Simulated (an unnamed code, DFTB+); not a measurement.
## Redistribution: CH4S + CH4S2 → H2S2 + C2H6S

Species: CH4S (methanethiol) `CS`, singlet; CH4S2 (methyl hydrodisulfide) `CSS`, singlet; H2S2 `SS`, singlet; C2H6S `CSC`, singlet. The partners trade CH3 for SH; both sit on S, so the bond types are kept.

Shapes, held fixed at every level: PBE0-D4/def2-TZVP. Flexible molecules stand in one conformer, not always the lowest. Programs: unnamed code, DFTB+ 25.1. The zero-point and thermal change to 298 K, harmonic and unscaled (PBE0-D4/def2-TZVP), is -0.2 kJ/mol.

```csv
level,kind,ΔH(298 K) (kJ/mol),less CCSD(T)/CBS estimate,core time (sum over the molecules)
DFTB2-D4,semi-empirical,+0.9,-5.0,–
HF/def2-SVP,Hartree–Fock,+5.2,-0.7,–
SPW92/def2-TZVPP,LDA,+6.9,+1.0,5.6 s
PBE-D4/def2-TZVPP,GGA,+7.3,+1.4,11 s
B3LYP-D4/def2-TZVPP,global hybrid,+6.9,+1.0,16 s
PBE0-D4/def2-TZVPP,global hybrid,+6.5,+0.6,12 s
wB97M-V/def2-TZVPP,range-separated hybrid,+5.6,-0.3,41 s
CCSD/def2-TZVPP,coupled cluster or CI,+5.4,-0.5,–
CCSD(T)/CBS estimate,coupled cluster or CI,+5.9,0.0,2.9 min
```

The highest level, CCSD(T)/CBS estimate, gives ΔH(298 K) = +5.9 kJ/mol; the levels span +0.9 to +7.3. The column of differences is taken from that level and isn't an error. No measured value is set beside it here. The CBS estimate extrapolates MP2 from def2-TZVPP and def2-QZVPP and adds CCSD(T) − MP2 in the triple-zeta set, cores frozen. Core time is wall time times threads, on shared x86 and Arm servers, and rough.

Timing: wall time, on various AMD EPYC, Arm Neoverse and Intel Xeon processors (where recorded). PBE0-D4/def2-TZVP vibrational analysis in the unnamed code (4 runs, 4 to 9 atoms): 7.5 to 67 s each on 2 to 4 threads. Some hosts were shared, so the times are rough. The unnamed code was a development build.
